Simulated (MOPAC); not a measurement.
# AlH (SMILES [AlH]): PM6-D3

Aim: the vertical ionisation energy of AlH at PM6-D3, from 2 runs. 

The calculation is run with MOPAC 23.2.5.

2 further runs of the same task are left out: 2 set aside as unsound or not needed.

**1. Starting point**

AlH has 2 atoms, charge 0, and is taken as a singlet. As SMILES, `[AlH]`. Geometry: optimised at PM6-D3.

Bond lengths: Al1–H2 1.608 Å.

**2. The harmonic vibrations at PM6-D3**

File mol.mop:

```
PM6-D3 FORCE THERMO AUX(PRECISION=6) THREADS=1
AlH

Al    -0.001484 1     0.002098 1     0.004695 1
H      0.012320 1    -0.001763 1     1.612418 1
```

Command:

```sh
mopac mol.mop
```

mol.out:

```text
MOPAC v23.2.5
PM6-D3 CALCULATION RESULTS
[...]
           Empirical Formula: H Al  =     2 atoms
      MOLECULAR POINT GROUP   :   C*v
[...]
 DIPOLE           X         Y         Z       TOTAL
 POINT-CHG.    -1.289     0.000     0.000     1.289
 HYBRID         1.435    -0.000    -0.000     1.435
 SUM            0.146    -0.000    -0.000     0.146
          GRADIENT NORM =   0.03250
[...]
          ZERO POINT ENERGY       3.531 KCAL/MOL
[...]
 FREQUENCY          2469.66         Al1 -- H 2        +100.0% (100.0%)    100.0%
[...]
   TEMP. (K)   PARTITION FUNCTION   H.O.F.    ENTHALPY  HEAT CAPACITY ENTROPY
                                   KCAL/MOL   CAL/MOLE    CAL/K/MOL  CAL/K/MOL
 298.00  VIB.     0.1000D+01                     0.0468     0.0019     0.0002
         ROT.     0.3086D+02                   592.1869     1.9872     8.8021
         INT.     0.3086D+02                   592.2337     1.9891     8.8023
         TRA.     0.1432D+27                  1480.4672     4.9680    35.9202
         TOT.                       72.260    2072.7009     6.9571    44.7225
 200.00  VIB.     0.1000D+01                     0.0001     0.0000     0.0000
         ROT.     0.2071D+02                   397.4409     1.9872     8.0097
[...]
           FORCE CONSTANT IN CARTESIAN COORDINATES (Millidynes/A)
    ATOM   CHEMICAL       X               Y               Z
   NUMBER   SYMBOL  FORCE CONSTANT  FORCE CONSTANT  FORCE CONSTANT
      1      Al        3.491528        0.003826        0.003826
      2       H        3.491528        0.003826        0.003826
[...]
 * JOB ENDED NORMALLY *
[...]
```

Run time: 0.06 s. Hardware: 1 thread of AMD EPYC 9R45 (Zen 5), shared host.

**3. The doublet cation: a single-point energy at PM6-D3**

File input.mop:

```
PM6-D3 CHARGE=1 UHF DOUBLET DISP 1SCF AUX(PRECISION=6) T=10M THREADS=1
AlH

Al -0.001484 1 0.002098 1 0.004695 1
H 0.012320 1 -0.001763 1 1.612418 1
```

Command:

```sh
mopac input.mop
```

input.out:

```text
MOPAC v23.2.5
PM6-D3 CALCULATION RESULTS

 *  PM6-D3     - CORRECT DISPERSION USING D3 METHOD
 *  DOUBLET    - SPIN STATE DEFINED AS A DOUBLET
 *  UHF        - UNRESTRICTED HARTREE-FOCK CALCULATION
 *
 *
 *
 *                 CHARGE ON SYSTEM = +1
 *
 *
 *
 *  1SCF       - DO 1 SCF AND THEN STOP
 *  THREADS=1  - MULTI-THREADING NOT USED
 *  AUX        - OUTPUT AUXILIARY INFORMATION
 *  DISP       - PRINT DISPERSION AND HYDROGEN BOND ENERGIES
PM6-D3 CHARGE=1 UHF DOUBLET DISP 1SCF AUX(PRECISION=6) T=10M THREADS=1
 AlH

   ATOM   CHEMICAL          X               Y               Z
  NUMBER   SYMBOL      (ANGSTROMS)     (ANGSTROMS)     (ANGSTROMS)

     1      Al         -0.00148400  *   0.00209800  *   0.00469500  *
     2       H          0.01232000  *  -0.00176300  *   1.61241800  *

          CARTESIAN COORDINATES

    NO.       ATOM           X           Y           Z

     1        Al         -0.0015      0.0021      0.0047
     2         H          0.0123     -0.0018      1.6124

           Empirical Formula: H Al  =     2 atoms

      MOLECULAR POINT GROUP   :   C*v

 DOUBLET STATE CALCULATION

          UHF CALCULATION, NO. OF ALPHA ELECTRONS =    2
                           NO. OF BETA  ELECTRONS =    1

 -------------------------------------------------------------------------------
 PM6-D3 CHARGE=1 UHF DOUBLET DISP 1SCF AUX(PRECISION=6) T=10M THREADS=1
 AlH

     1SCF WAS SPECIFIED, SO BFGS WAS NOT USED
     SCF FIELD WAS ACHIEVED

                              PM6-D3 CALCULATION

          FINAL HEAT OF FORMATION =        266.37238 KCAL/MOL =    1114.50204 KJ/MOL

          TOTAL ENERGY            =      -1232.91575 KCAL/MOL = ELECTRONIC ENERGY + CORE-CORE REPULSION
          ENERGY OF ATOMS         =       1499.28964 KCAL/MOL
                              SUM =        266.37389 KCAL/MOL
          DISPERSION ENERGY       =         -0.00151 KCAL/MOL
                              SUM =        266.37238 KCAL/MOL = FINAL HEAT OF FORMATION

          TOTAL ENERGY            =        -53.46429 EV
          ELECTRONIC ENERGY       =        -77.46044 EV
          CORE-CORE REPULSION     =         23.99615 EV
          COSMO AREA              =         74.04 SQUARE ANGSTROMS
          COSMO VOLUME            =         59.54 CUBIC ANGSTROMS

          IONIZATION POTENTIAL    =         15.521924 EV
          ALPHA SOMO LUMO (EV)    =        -15.522 -5.973
          BETA  SOMO LUMO (EV)    =        -19.495 -8.185
          NO. OF ALPHA ELECTRONS  =          2
          NO. OF BETA  ELECTRONS  =          1
          MOLECULAR WEIGHT        =         27.9894         POINT GROUP:  C*v

          MOLECULAR DIMENSIONS (Angstroms)

            Atom       Atom       Distance
            H     2   Al     1     1.60779
            H     2   Al     1     0.00000
           Al     1    H     2     0.00000

          SCF CALCULATIONS        =          1

          WALL-CLOCK TIME         =      0.008 SECONDS
          COMPUTATION TIME        =      0.009 SECONDS

   ATOM   CHEMICAL          X               Y               Z
  NUMBER   SYMBOL      (ANGSTROMS)     (ANGSTROMS)     (ANGSTROMS)

     1      Al         -0.00148400  *   0.00209800  *   0.00469500  *
     2       H          0.01232000  *  -0.00176300  *   1.61241800  *

                             CARTESIAN COORDINATES

   1   Al       -0.001484000     0.002098000     0.004695000
   2    H        0.012320000    -0.001763000     1.612418000

           Empirical Formula: H Al  =     2 atoms

      MOLECULAR POINT GROUP   :   C*v

          ALPHA EIGENVALUES
 -20.71998 -15.52192  -5.97290  -5.97290  -2.34305  83.11089  83.11089  83.41700
  83.41700  83.51113

           BETA EIGENVALUES
 -19.49455  -8.18462  -5.66433  -5.66433  -0.93447  84.70613  84.70613  86.24839
  86.24839  87.25181

              NET ATOMIC CHARGES AND DIPOLE CONTRIBUTIONS

  ATOM NO.   TYPE          CHARGE      No. of ELECS.   s-Pop       p-Pop       d-Pop
    1         Al           0.916386        2.0836     1.49214     0.58506     0.00642
    2          H           0.083614        0.9164     0.91639
 DIPOLE           X         Y         Z       TOTAL
 POINT-CHG.     0.003    -0.001     0.368     0.368
 HYBRID        -0.002     0.001    -0.284     0.284
 SUM            0.001    -0.000     0.083     0.083

          ATOMIC ORBITAL ELECTRON POPULATIONS

     Atom    s        px        py        pz      x^2-y^2     xz        z^2       yz        xy
    1 Al   1.49214   0.00004   0.00000   0.58501   0.00000   0.00000   0.00641   0.00000   0.00000
    2  H   0.91639

                    (SZ)    =    0.500000
                    (S**2)  =    0.765219

          ATOMIC ORBITAL SPIN POPULATIONS

    Atom   Total    s     px     py     pz   x^2-y^2  xz     z^2    yz     xy
         Atomic
    1 Al  0.6968  0.310  0.000  0.000  0.385  0.000  0.000  0.002  0.000  0.000
    2  H  0.3032  0.303

 *                    *
 * JOB ENDED NORMALLY *
 *                    *

 TOTAL JOB TIME:             0.02 SECONDS

 == MOPAC DONE ==
```

Run time: 0.04 s. Hardware: 1 thread of AMD EPYC 9R45 (Zen 5), shared host.

**4. Summary of results**

At PM6-D3:

```
                                          quantity           value
                  run 2, PM6-D3: heat of formation   72.3 kcal/mol
                run 2, PM6-D3: harmonic wavenumber       2470 cm⁻¹
                  run 2, PM6-D3: zero-point energy     14.8 kJ/mol
                      doublet cation: total energy     -1.96478 Eh
        doublet cation: HOMO energy (over α and β)       -15.52 eV
        doublet cation: LUMO energy (over α and β)        -8.19 eV
                 doublet cation: dispersion energy    -0.01 kJ/mol
                 doublet cation: heat of formation  266.4 kcal/mol
                              doublet cation: ⟨S²⟩           0.765
vertical ionisation energy (to the doublet cation)        8.417 eV
```

In words: Removing an electron at fixed nuclei costs 8.42 eV (812 kJ/mol). The one mode (run 2, PM6-D3) is real, so the shape is a minimum at this level.
